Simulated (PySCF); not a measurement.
# Relatives of cyclohexene: ionisation energy (adiabatic, 0 K with zero-point energy, eV)

Energies: ωB97X-D3(BJ)/ma-def2-TZVP (PySCF, density fitting, integration grid level 2) on PBE0-D3(BJ)/ma-def2-SVP structures. The prefix ma- adds one diffuse s and one diffuse p function on all atoms but H. Zero-point energies come from unscaled PBE0-D3(BJ)/ma-def2-SVP harmonic frequencies.

Starting point: cyclohexene, `C1=CCCCC1` (C6H10), 8.69.

| molecule | value | change |
| --- | --- | --- |
| 2,3-dihydrothiophene, `C1=CSCC1` (C4H6S) | 7.86 | -0.83 |
| 3-pyrroline, `C1=CCNC1` (C4H7N) | 7.99 | -0.69 |
| 2,5-dihydrofuran, `C1=CCOC1` (C4H6O) | 8.99 | 0.31 |

Gas phase, one low conformer a species, no spin-orbit coupling; the best conformer of a species may have been missed, which can turn small differences round.

**Question.** How does the value change on going from the starting point to cyclobutene, `C1=CCC1` (C4H6)?

**Answer.** It rises by 0.50 to 9.19.

Differences come from unrounded values, so a last digit can differ from that of the printed terms.

Time and hardware: 5 timed runs behind this (inputs of 10 to 16 atoms) needed 7.7 to 35 min of wall time each (median 15 min), on one thread of various AMD EPYC, Arm Neoverse and Intel Xeon processors. The hosts were shared with other jobs, which can slow a run.
